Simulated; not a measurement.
Surface energy of relaxed, unreconstructed slabs of hcp Be (J/m²), each level at its own lattice constant:

| face | atoms in the slab | LDA | PBE | PBEsol |
|---|---|---|---|---|
| (0001) | 8 | 2.09 | 1.79 | 1.96 |
| (10-11) | 16 | ? | 1.90 | 2.08 |
| (11-20) | 24 | 2.38 | 2.11 | 2.28 |

Problem. Estimate the withheld value from the ratio of LDA and PBE on the other faces.

Solution. Ratios: (0001) 1.168, (11-20) 1.128; mean 1.148. For the (10-11) face: 1.90 × 1.148 = 2.18 J/m². The run gives 2.18 J/m².

The lowest value belongs to the (0001) face at every level.

The program's density-functional and Hartree–Fock values are scalar-relativistic unless marked +SOC, with PAW data made under PBE.

The program is a quantum-chemistry and plane-wave code.
